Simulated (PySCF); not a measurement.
Homolysis of single bonds, series formyl-X. Isolated molecules, 0 K electronic values unless said otherwise. One relaxed conformer stands for each flexible species; it need not be the lowest. Strings in code marks are SMILES.

The highest occupied spin orbital from two functionals at the same geometries (PBE0-D3(BJ)/def2-TZVP), both in PySCF: PBE-D3(BJ)/def2-TZVP and TPSSh-D3(BJ)/def2-TZVP. 

```csv
species,PBE-D3(BJ)/def2-TZVP (eV),TPSSh-D3(BJ)/def2-TZVP (eV)
radical fragment (`[CH3]`),-5.38,-6.06
radical fragment (`[CH](C)C=O` (C–C–C–O torsion 180°)),-5.65,-6.43
radical fragment (`[O]C=O`),-7.78,-8.39
radical fragment (`[NH2]`),-7.06,-7.84
radical fragment (`[SH]`),-6.12,-6.76
radical fragment (`[CH]=C`),-5.43,-6.23
```

Over these rows, drawn at random from the members with no instability flagged (it was tested for open shells, ions and some series alone), PBE minus TPSSh-D3(BJ): mean +0.71 eV, from +0.61 eV to +0.80 eV.
